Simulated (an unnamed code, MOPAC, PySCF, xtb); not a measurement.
Pair of molecules: C2H4 (SMILES C=C) (first 6 atoms) with C2H2 (SMILES C#C); geometry from B3LYP-D3(BJ)/def2-TZVP, rigid monomers moved along the line of their centres of mass till C2···H9 is 2.51 Å.
(charge 0, multiplicity 1):
```xyz
10

C     -0.388    -0.564    -0.419
C      0.343     0.541    -0.433
H      0.066    -1.548    -0.423
H     -1.471    -0.531    -0.406
H     -0.111     1.525    -0.432
H      1.426     0.508    -0.449
C      0.022     0.011     3.064
C      0.037     0.019     4.261
H      0.010     0.002     1.999
H      0.050     0.028     5.324
```

Counterpoise-corrected where a basis set is named; no monomer relaxation. Rows marked so take none.

Correlated levels freeze the cores. Rows in 6-31G* carry no dispersion term and start afresh at each structure (6-31G* with six Cartesian d functions). The state that AM1, PM3, PM7 reach isn't checked; PM7 holds dispersion and hydrogen-bond terms.

The values were computed with the unnamed code; MOPAC for AM1, PM3, PM7 (differences of heats of formation); PySCF for 6-31G* rows, the dispersion terms; xtb for the GFN methods.

| level | interaction energy (kcal/mol) |
|---|---|
| GFN-FF | -0.88 |
| AM1 | -0.55 |
| PM3 | -1.21 |
| PM7 | -0.96 |
| HF/6-31G* | 0.73 |
| PBE0-D4/def2-TZVPPD | -1.37 |
| M06-2X/6-31G* (no counterpoise) | -1.69 |
| SCS-MP2/aug-cc-pVDZ | (withheld) |
| CCSD(T)/aug-cc-pVDZ | (withheld) |

### Question
Some entries are withheld; supply them.

### Answer

- SCS-MP2/aug-cc-pVDZ, interaction energy (kcal/mol): -0.17
- CCSD(T)/aug-cc-pVDZ, interaction energy (kcal/mol): -0.43
